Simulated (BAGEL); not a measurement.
# One shape, several levels: triplet CPO−

Aim: a comparison of 5 runs (UHF/STO-3G, ROHF/6-31G*, UHF/6-31G*, ROHF/cc-pVTZ, UHF/cc-pVTZ) of triplet CPO−. 

Program for the calculation: BAGEL 1.2.2.

## 1. Starting point

CPO− has 3 atoms, charge -1, and is taken as a triplet. SMILES of the parent species: `[O-]C#P`. The shape is that of a GFN2-xTB optimisation. That shape belongs to the parent species and isn't relaxed for this state.

Bond lengths: O1–C2 1.191 Å, C2–P3 1.580 Å. Angles: O1–C2–P3 179.9°.

## 2. A single-point energy at UHF/STO-3G (density fitting with qzvpp-jkfit) (run 1)

hf.json reads:

```json
{ "bagel" : [

{
  "title" : "molecule",
  "basis" : "sto-3g",
  "df_basis" : "qzvpp-jkfit",
  "angstrom" : "true",
  "geometry" : [
    { "atom" : "O", "xyz" : [       0.777240,       0.927660,       0.529290 ] },
    { "atom" : "C", "xyz" : [       0.076510,       0.090600,       0.052160 ] },
    { "atom" : "P", "xyz" : [      -0.853750,      -1.018250,      -0.581450 ] }
  ]
},

{ "title" : "uhf", "charge" : -1, "nopen" : 2 },

{ "title" : "print", "file" : "orbitals.molden", "orbitals" : "true" }

]}
```

Run with:

```sh
$ BAGEL_NUM_THREADS=1 BAGEL hf.json > hf.out
```

Standard output:

```text
* using 1 threads per process

  ===============================================================
  ===============================================================

  *** Geometry ***

  { "atom" : "O", "xyz" : [      1.468771,      1.753023,      1.000213 ] },
  { "atom" : "C", "xyz" : [      0.144583,      0.171209,      0.098568 ] },
  { "atom" : "P", "xyz" : [     -1.613354,     -1.924214,     -1.098781 ] },

  Number of auxiliary basis functions:      280

  Since a DF basis is specified, we compute 2- and 3-index integrals:
    o Being stored without compression. Storage requirement is 0.001 GB

  Number of basis functions:       19
  Number of electrons      :       29

    * METHOD: MOLECULE                             0.04

  *** Open-shell HF ***

  === Nuclear Repulsion ===
    74.3769859109

      * DIIS with orbital gradients will be used.

  === UHF iteration (sto-3g) ===
      0       -447.76733913          0.03493756           0.01
      1       -447.80143642          0.02174291           0.01
      2       -447.81032264          0.00992190           0.01
      3       -447.81319292          0.00176967           0.01
      4       -447.81348259          0.00087889           0.01
      5       -447.81357914          0.00055621           0.01
      6       -447.81365131          0.00021671           0.01
      7       -447.81366553          0.00007794           0.01
      8       -447.81366818          0.00000987           0.01
      9       -447.81366844          0.00000303           0.01
     10       -447.81366855          0.00000090           0.01
     11       -447.81366857          0.00000075           0.01
     12       -447.81366860          0.00000072           0.01
     13       -447.81366860          0.00000081           0.01
     14       -447.81366856          0.00000097           0.01
     15       -447.81366862          0.00000014           0.01
     16       -447.81366862          0.00000005           0.01
     17       -447.81366862          0.00000002           0.00
     18       -447.81366862          0.00000001           0.00
    * SCF iteration converged.

    * S^2 (UHF) is 2.0049

    * Permanent dipole moment:
           (    0.100007,     0.118773,     0.068151) a.u.

    * METHOD: UHF                                  0.15

    * METHOD: PRINT                                0.00

  ===============================================================
```

It took 0.54 s on 1 thread of Intel Xeon Platinum 8488C (Sapphire Rapids), shared host; peak memory 0.078 GiB.

## 3. A single-point energy at ROHF/6-31G(d) (density fitting with qzvpp-jkfit, spherical functions) (run 2)

calc.json reads:

```json
{ "bagel" : [

{
  "title" : "molecule",
  "basis" : "6-31gs.json",
  "df_basis" : "qzvpp-jkfit",
  "angstrom" : true,
  "geometry" : [
    { "atom" : "O", "xyz" : [       0.777240,       0.927660,       0.529290 ] },
    { "atom" : "C", "xyz" : [       0.076510,       0.090600,       0.052160 ] },
    { "atom" : "P", "xyz" : [      -0.853750,      -1.018250,      -0.581450 ] }
  ]
},

{ "title" : "rohf", "charge" : -1, "nopen" : 2 },

{ "title" : "print", "file" : "orbitals.molden", "orbitals" : true }

]}
```

The basis set 6-31G* is read from a file made from the Basis Set Exchange's data (not shown).

Run with:

```sh
$ BAGEL_NUM_THREADS=1 BAGEL calc.json > calc.out
```

Standard output:

```text
* using 1 threads per process

  ===============================================================
  ===============================================================

  *** Geometry ***

  { "atom" : "O", "xyz" : [      1.468771,      1.753023,      1.000213 ] },
  { "atom" : "C", "xyz" : [      0.144583,      0.171209,      0.098568 ] },
  { "atom" : "P", "xyz" : [     -1.613354,     -1.924214,     -1.098781 ] },

  Number of auxiliary basis functions:      280

  Since a DF basis is specified, we compute 2- and 3-index integrals:
    o Being stored without compression. Storage requirement is 0.005 GB

  Number of basis functions:       46
  Number of electrons      :       29

    * METHOD: MOLECULE                             0.07

  *** Open-shell HF ***

  === Nuclear Repulsion ===
    74.3769859109

      * DIIS with orbital gradients will be used.

  === ROHF iteration (6-31gs.json) ===
      0       -453.15848088          0.05244916           0.02
      1       -453.23744410          0.04552270           0.02
      2       -453.27230435          0.03434518           0.02
      3       -453.32234312          0.00260179           0.03
      4       -453.32263546          0.00116098           0.03
      5       -453.32275285          0.00029039           0.03
      6       -453.32277233          0.00007874           0.03
      7       -453.32277528          0.00003852           0.02
      8       -453.32277596          0.00002272           0.02
      9       -453.32277614          0.00001009           0.02
     10       -453.32277691          0.00000398           0.03
     11       -453.32277721          0.00000229           0.04
     12       -453.32277736          0.00000054           0.04
     13       -453.32277740          0.00000020           0.03
     14       -453.32277742          0.00000007           0.02
     15       -453.32277742          0.00000003           0.02
     16       -453.32277742          0.00000002           0.02
     17       -453.32277742          0.00000001           0.02
    * SCF iteration converged.

    * S^2 (ROHF) is 2.0000

    * Permanent dipole moment:
           (   -0.090396,    -0.107512,    -0.061588) a.u.

    * METHOD: ROHF                                 0.56

    * METHOD: PRINT                                0.00

  ===============================================================
```

Wall time 0.99 s (1 thread of Intel Xeon Platinum 8488C (Sapphire Rapids), shared host); peak memory 0.078 GiB.

Runs 3 to 4 aren't shown in full; the table further down has their settings and results.

## 4. The energy at UHF/cc-pVTZ (density fitting with qzvpp-jkfit) (run 5)

job.json reads:

```json
{ "bagel": [

{
  "title": "molecule",
  "basis": "cc-pvtz.json",
  "df_basis": "qzvpp-jkfit",
  "angstrom": true,
  "geometry": [
    { "atom": "O", "xyz": [       0.777240,       0.927660,       0.529290 ] },
    { "atom": "C", "xyz": [       0.076510,       0.090600,       0.052160 ] },
    { "atom": "P", "xyz": [      -0.853750,      -1.018250,      -0.581450 ] }
  ]
},

{
  "title": "uhf",
  "charge": -1,
  "nopen": 2
},

{
  "title": "print",
  "file": "orbitals.molden",
  "orbitals": true
}

]}
```

The basis set cc-pVTZ is read from a file made from the Basis Set Exchange's data (not shown).

Run with:

```sh
$ BAGEL_NUM_THREADS=1 BAGEL job.json > job.out
```

Standard output:

```text
* using 1 threads per process

  ===============================================================
  ===============================================================

  *** Geometry ***

  { "atom" : "O", "xyz" : [      1.468771,      1.753023,      1.000213 ] },
  { "atom" : "C", "xyz" : [      0.144583,      0.171209,      0.098568 ] },
  { "atom" : "P", "xyz" : [     -1.613354,     -1.924214,     -1.098781 ] },

  Number of auxiliary basis functions:      280

  Since a DF basis is specified, we compute 2- and 3-index integrals:
    o Being stored without compression. Storage requirement is 0.020 GB

  Number of basis functions:       94
  Number of electrons      :       29

    * METHOD: MOLECULE                             0.10

  *** Open-shell HF ***

  === Nuclear Repulsion ===
    74.3769859109

      * DIIS with orbital gradients will be used.

  === UHF iteration (cc-pvtz.json) ===
      0       -453.23639355          0.03477828           0.06
      1       -453.31982952          0.03230975           0.06
      2       -453.35874964          0.02366101           0.07
      3       -453.41652996          0.00207387           0.07
      4       -453.41740569          0.00088170           0.06
      5       -453.41761669          0.00026266           0.06
      6       -453.41768786          0.00011051           0.06
      7       -453.41770577          0.00004490           0.06
      8       -453.41771162          0.00002606           0.06
      9       -453.41771599          0.00001386           0.06
     10       -453.41771854          0.00000639           0.06
     11       -453.41771939          0.00000358           0.06
     12       -453.41771962          0.00000178           0.08
     13       -453.41771976          0.00000062           0.08
     14       -453.41771982          0.00000036           0.07
     15       -453.41771985          0.00000025           0.06
     16       -453.41771987          0.00000017           0.06
     17       -453.41771988          0.00000011           0.06
     18       -453.41771988          0.00000007           0.07
     19       -453.41771988          0.00000004           0.07
     20       -453.41771988          0.00000003           0.06
     21       -453.41771988          0.00000002           0.06
     22       -453.41771988          0.00000001           0.06
    * SCF iteration converged.

    * S^2 (UHF) is 2.0363

    * Permanent dipole moment:
           (   -0.089554,    -0.106680,    -0.061002) a.u.

    * METHOD: UHF                                  1.57

    * METHOD: PRINT                                0.01

  ===============================================================
```

It took 2 s on 1 thread of Intel Xeon Platinum 8488C (Sapphire Rapids), shared host; peak memory 0.079 GiB.

## 5. The series

```
run                                                                level  energy (Eh)   ⟨S²⟩  wall time
  1                        UHF/STO-3G (density fitting with qzvpp-jkfit)  -447.813669  2.005     0.54 s
  2  ROHF/6-31G* (density fitting with qzvpp-jkfit, spherical functions)  -453.322777  2.000     0.99 s
  3   UHF/6-31G* (density fitting with qzvpp-jkfit, spherical functions)  -453.331682  2.023     0.87 s
  4                      ROHF/cc-pVTZ (density fitting with qzvpp-jkfit)  -453.405886  2.000      1.8 s
  5                       UHF/cc-pVTZ (density fitting with qzvpp-jkfit)  -453.417720  2.036        2 s
```

## 6. What came out

| quantity | value |
| --- | --- |
| run 5: total energy | -453.41772 Eh |
| run 5: ⟨S²⟩ | 2.036 |

In words: In run 1 the basis is minimal, so the values are rough. All runs together took 6.2 s, the longest 2 s.
